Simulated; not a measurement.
Results of r²SCAN0 (PAW) for K3Sb (P6₃/mmc, No. 194).

Numerical settings: plane-wave cutoff 520 eV, 6×6×2 k mesh (along the axes of the cell as run), Fermi–Dirac smearing 0.01 eV, scalar-relativistic PAW data made under PBE.

Cell (relaxed with PBEsol):

```yaml
crystal:
  lattice:
    - [6.01553, 0.00000, 0.00000]
    - [-3.00777, 5.20960, 0.00000]
    - [0.00000, 0.00000, 10.67687]
  atoms:
    - { symbol: K, position: [0.33333, 0.66667, 0.91831] }
    - { symbol: K, position: [0.66667, 0.33333, 0.08169] }
    - { symbol: K, position: [0.66667, 0.33333, 0.41831] }
    - { symbol: K, position: [0.33333, 0.66667, 0.58169] }
    - { symbol: K, position: [0.00000, 0.00000, 0.25000] }
    - { symbol: K, position: [0.00000, 0.00000, 0.75000] }
    - { symbol: Sb, position: [0.66667, 0.33333, 0.75000] }
    - { symbol: Sb, position: [0.33333, 0.66667, 0.25000] }
```

Task: Predict the band gap and smallest direct gap on the k points sampled.

Result: 
- band gap = 1.77 eV
- smallest direct gap on the k points sampled = 1.77 eV

Note: cell and atoms aren't relaxed at this level (largest force component 0.04 eV/Å, pressure 0.3 GPa).

Spin–orbit coupling is not included; with these elements it can move the gap by several tenths of an eV or more.

Static lattice: no zero-point or thermal effects.

The program is a code for electronic structure.
